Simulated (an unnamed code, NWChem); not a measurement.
Exact exchange and the HOMO–LUMO gap of C2HF3

The species is C2HF3 (6 atoms), meant as a singlet with charge 0. As SMILES, `FC=C(F)F`. Geometry: relaxed at PBE0-D4/def2-TZVP.

The HOMO–LUMO gap y, in eV, basis def2-SVPD; a is the functional's share of exact exchange. Programs: unnamed code, NWChem 7.3.0.

| functional | program | a | y (eV) |
| --- | --- | --- | --- |
| TPSS | NWChem | 0 | 5.88 |
| r2SCAN | unnamed code | 0 | 6.19 |
| B3LYP | unnamed code | 0.2 | 7.58 |
| PBE0 | unnamed code | 0.25 | ? |
| BHLYP | unnamed code | 0.5 | 10.03 |

**Question.** Fit y = c + s·a to the known rows and predict PBE0.

**Answer.** 
1. Means of the 4 rows: a = 0.1750, y = 7.420.
2. Σ(Δa)² = 0.1675, Σ(Δa·Δy) = 1.337, so the slope is 1.337/0.1675 = 7.9821.
3. Intercept: 7.420 − (7.9821) × 0.1750 = 6.023. The largest residual of the fit is 0.17.
4. PBE0: 6.023 + (7.9821) × 0.25 = 8.02 eV.

The run gave 8.10 eV, so the prediction is off by -0.08 eV, within the scatter of the fit. Exact exchange lowers occupied levels and raises empty ones. The rows mix families of semi-local functionals, which the line can't see.

Wall times with 6 atoms in the input: unnamed code (4 runs), 9.3 to 29 s each. They ran on one thread of various Arm Neoverse and Intel Xeon processors. The times give a sense of scale. The hosts were shared, so the times are rough. The unnamed code was a development build.
